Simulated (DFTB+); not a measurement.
# C3H4OS (SMILES O=CCC=S): DFTB1

What is the energy change on altering one bond length of C3H4OS at DFTB1? 

The calculation is run with DFTB+ 25.1.

12 further runs of the same task are left out: 12 set aside as unsound or not needed.

## (1) The structure to begin with

The species is C3H4OS (9 atoms), meant as a singlet with charge 0. As SMILES, `O=CCC=S`. The coordinates come from a GFN2-xTB relaxation. This is one conformer, not always the lowest.

Bond lengths: O1–C2 1.194 Å, C2–C3 1.513 Å, C3–C4 1.485 Å, C4–S5 1.612 Å, C2–H6 1.107 Å, C3–H7 1.098 Å, C3–H8 1.092 Å, C4–H9 1.086 Å. Some angles: O1–C2–C3 125.8°, C2–C3–C4 113.0°, C3–C4–S5 123.6°, O1–C2–H6 121.7°, C3–C2–H6 112.6°, C2–C3–H7 105.3°, C2–C3–H8 110.6°, C4–C3–H7 108.9°, C4–C3–H8 111.1°, C3–C4–H9 115.9°.

## (2) Energy and gradient at DFTB1

geo.xyz reads:

```xyz
9

O      0.751390     0.421710     1.828740
C      1.096530     0.164660     0.714860
C      0.189530    -0.280320    -0.411730
C     -1.231270     0.094900    -0.196400
S     -2.177040     0.704640    -1.350240
H      2.158630     0.221420     0.407750
H      0.268830    -1.375300    -0.433370
H      0.554350     0.094130    -1.370360
H     -1.610950    -0.045850     0.810760
```

dftb_in.hsd reads:

```
Geometry = xyzFormat {
  <<< "geo.xyz"
}

Hamiltonian = DFTB {
  SCC = No
  SlaterKosterFiles = Type2FileNames {
    Prefix = "slakos/"
    Separator = ""
    Suffix = ".spl"
    LowerCaseTypeName = Yes
  }
  MaxAngularMomentum = {
    O = "p"
    C = "p"
    S = "d"
    H = "s"
  }
  Filling = Fermi {
    Temperature [Kelvin] = 300
  }
}

Analysis = {
  PrintForces = Yes
}

Options = {
  WriteResultsTag = Yes
}

InputVersion = 25.1
```

On the command line:

```bash
$ dftb+ > run.log
```

Log:

```text
|  DFTB+ development version (commit: a23bfb2)

Reading input file 'dftb_in.hsd'
Parser version: 14

--------------------------------------------------------------------------------
Reading SK-files:
./slakos/oo.spl
./slakos/oc.spl
./slakos/os.spl
./slakos/oh.spl
./slakos/cc.spl
./slakos/cs.spl
./slakos/ch.spl
./slakos/ss.spl
./slakos/sh.spl
./slakos/hh.spl
Done.

Processed input in HSD format written to 'dftb_pin.hsd'

Starting initialization...
--------------------------------------------------------------------------------
OpenMP threads:              1
Chosen random seed:          2038644238
Current stacksize:           unlimited
Mode:                        Static calculation
Self consistent charges:     No
Spin polarisation:           No
Nr. of up electrons:            14.000000
Nr. of down electrons:          14.000000
Periodic boundaries:         No
Electronic solver:           Relatively robust
Electronic temperature:              0.950045E-03 H      0.258520E-01 eV
Included shells:             O:  s, p
                             C:  s, p
                             S:  s, p, d
                             H:  s
Extra options:
                             Mulliken analysis
                             Force calculation
Force type                   original

--------------------------------------------------------------------------------

***  Geometry step: 0

Total Energy:                      -12.4014032460 H         -337.4594 eV
Extrapolated to 0K:                -12.4014032460 H         -337.4594 eV
Total Mermin free energy:          -12.4014032460 H         -337.4594 eV
Force related energy:              -12.4014032460 H         -337.4594 eV

--------------------------------------------------------------------------------
--------------------------------------------------------------------------------
--------------------------------------------------------------------------------
Missing                                +       0.00 (100.0%)       0.00 (100.0%)
Total                                  =       0.00 (100.0%)       0.00 (100.0%)
--------------------------------------------------------------------------------
```

detailed.out:

```text
Fermi distribution function

 Total charge:    -0.00000000

 Atomic gross charges (e)
 Atom           Charge
    1      -0.63215778
    2       0.58416936
    3      -0.12160625
    4       0.27707465
    5      -0.51608736
    6       0.05293796
    7       0.15302145
    8       0.09793756
    9       0.10471041

Nr. of electrons (up):     28.00000000
Atom populations (up)
 Atom       Population
    1       6.63215778
    2       3.41583064
    3       4.12160625
    4       3.72292535
    5       6.51608736
    6       0.94706204
    7       0.84697855
    8       0.90206244
    9       0.89528959

[... 51 lines left out ...]
Band energy:                       -12.7089180286 H         -345.8273 eV
[... 5 lines left out ...]
Energy H0:                         -12.7089180286 H         -345.8273 eV
Total Electronic energy:           -12.7089180286 H         -345.8273 eV
Repulsive energy:                    0.3075147826 H            8.3679 eV
Total energy:                      -12.4014032460 H         -337.4594 eV
Extrapolated to 0:                 -12.4014032460 H         -337.4594 eV
Total Mermin free energy:          -12.4014032460 H         -337.4594 eV
Force related energy:              -12.4014032460 H         -337.4594 eV

Non-constrained calculation

Non-SCC calculation

Total Forces
    1     -0.021951905394      0.012625198624      0.057994546694
    2      0.010407367872     -0.016883220157     -0.068456580665
    3     -0.012282352795      0.011431539987      0.014457066566
[... 5 lines of this table left out ...]
    9     -0.003258017022     -0.003074250066      0.011908436994

Maximal derivative component:        0.684566E-01 au

Dipole moment:    1.82532782   -1.26230231   -0.26456878 au
Dipole moment:    4.63952091   -3.20845269   -0.67246681 Debye
```

Run time: 0.04 s. Hardware: 1 thread of AMD EPYC 9R45 (Zen 5), shared host.

## (3) The distorted shape

mol.xyz reads:

```xyz
9

O      0.696668     0.365543     1.972533
C      1.041808     0.108493     0.858653
C      0.134808    -0.336487    -0.267937
C     -1.285992     0.038733    -0.052607
S     -2.231762     0.648473    -1.206447
H      2.103908     0.165253     0.551543
H      0.214108    -1.431467    -0.289577
H      0.554350     0.094130    -1.370360
H     -1.665672    -0.102017     0.954553
```

dftb_in.hsd reads:

```
Geometry = xyzFormat {
  <<< "mol.xyz"
}
Hamiltonian = DFTB {
  SCC = No
  SlaterKosterFiles = Type2FileNames {
    Prefix = "slakos/"
    Separator = ""
    Suffix = ".spl"
    LowerCaseTypeName = Yes
  }
  MaxAngularMomentum {
    O = "p"
    C = "p"
    S = "d"
    H = "s"
  }
  Filling = Fermi {
    Temperature [K] = 300
  }
}
Analysis {
  PrintForces = Yes
}
Options {
  WriteResultsTag = Yes
}
InputVersion = 25.1
```

On the command line:

```bash
$ dftb+ > run.log
```

Log:

```text
|  DFTB+ development version (commit: a23bfb2)

Reading input file 'dftb_in.hsd'
Parser version: 14

--------------------------------------------------------------------------------
Reading SK-files:
./slakos/oo.spl
./slakos/oc.spl
./slakos/os.spl
./slakos/oh.spl
./slakos/cc.spl
./slakos/cs.spl
./slakos/ch.spl
./slakos/ss.spl
./slakos/sh.spl
./slakos/hh.spl
Done.

Processed input in HSD format written to 'dftb_pin.hsd'

Starting initialization...
--------------------------------------------------------------------------------
OpenMP threads:              1
Chosen random seed:          2038644283
Current stacksize:           unlimited
Mode:                        Static calculation
Self consistent charges:     No
Spin polarisation:           No
Nr. of up electrons:            14.000000
Nr. of down electrons:          14.000000
Periodic boundaries:         No
Electronic solver:           Relatively robust
Electronic temperature:              0.950045E-03 H      0.258520E-01 eV
Included shells:             O:  s, p
                             C:  s, p
                             S:  s, p, d
                             H:  s
Extra options:
                             Mulliken analysis
                             Force calculation
Force type                   original

--------------------------------------------------------------------------------

***  Geometry step: 0

Total Energy:                      -12.3914316843 H         -337.1880 eV
Extrapolated to 0K:                -12.3914316843 H         -337.1880 eV
Total Mermin free energy:          -12.3914316843 H         -337.1880 eV
Force related energy:              -12.3914316843 H         -337.1880 eV

--------------------------------------------------------------------------------
--------------------------------------------------------------------------------
--------------------------------------------------------------------------------
Missing                                +       0.00 (100.0%)       0.00 (100.0%)
Total                                  =       0.00 (100.0%)       0.00 (100.0%)
--------------------------------------------------------------------------------
```

detailed.out:

```text
Fermi distribution function

 Total charge:    -0.00000000

 Atomic gross charges (e)
 Atom           Charge
    1      -0.63042170
    2       0.58594522
    3      -0.10058047
    4       0.27977327
    5      -0.51597103
    6       0.05278725
    7       0.15635627
    8       0.06445621
    9       0.10765497

Nr. of electrons (up):     28.00000000
Atom populations (up)
 Atom       Population
    1       6.63042170
    2       3.41405478
    3       4.10058047
    4       3.72022673
    5       6.51597103
    6       0.94721275
    7       0.84364373
    8       0.93554379
    9       0.89234503

[... 51 lines left out ...]
Band energy:                       -12.6828885357 H         -345.1190 eV
[... 5 lines left out ...]
Energy H0:                         -12.6828885357 H         -345.1190 eV
Total Electronic energy:           -12.6828885357 H         -345.1190 eV
Repulsive energy:                    0.2914568514 H            7.9309 eV
Total energy:                      -12.3914316843 H         -337.1880 eV
Extrapolated to 0:                 -12.3914316843 H         -337.1880 eV
Total Mermin free energy:          -12.3914316843 H         -337.1880 eV
Force related energy:              -12.3914316843 H         -337.1880 eV

Non-constrained calculation

Non-SCC calculation

Total Forces
    1     -0.022527863726      0.012388097323      0.057517529033
    2      0.011836628486     -0.015841286216     -0.070434512663
    3      0.006067388884      0.032353255506     -0.035274223839
[... 5 lines of this table left out ...]
    9     -0.002764839094     -0.003234553957      0.011986285748

Maximal derivative component:        0.704345E-01 au

Dipole moment:    1.79595243   -1.27896474   -0.20297485 au
Dipole moment:    4.56485611   -3.25080438   -0.51591066 Debye
```

Wall time 0.04 s (1 thread of AMD EPYC 9R45 (Zen 5), shared host).

## (4) Outcome

At DFTB1:

```
                                                         quantity         value
                                        first shape: total energy  -12.40140 Eh
                                       first shape: dipole moment        5.68 D
                                         first shape: HOMO energy      -6.41 eV
                                         first shape: LUMO energy      -4.12 eV
                                       first shape: HOMO–LUMO gap       2.28 eV
                            first shape: largest force on an atom    3.665 eV/Å
                                    distorted shape: total energy  -12.39143 Eh
                                   distorted shape: dipole moment        5.63 D
                                     distorted shape: HOMO energy      -6.41 eV
                                     distorted shape: LUMO energy      -4.12 eV
                                   distorted shape: HOMO–LUMO gap       2.28 eV
                        distorted shape: largest force on an atom    3.762 eV/Å
energy change with the C3–H8 bond stretched from 1.092 to 1.256 Å      0.271 eV
```

**Reading.** With the C3–H8 bond stretched from 1.092 to 1.256 Å the energy rises by 0.27 eV (26.2 kJ/mol). The first shape isn't relaxed at this level, so the change isn't measured from a minimum. The largest force (first shape) is 3.66 eV/Å: the shape isn't a stationary point for this species at this level. The dipole (first shape) comes from point charges on the atoms alone, without atomic dipoles, so it is partial. The dipole (distorted shape) comes from point charges on the atoms alone, without atomic dipoles, so it is partial.
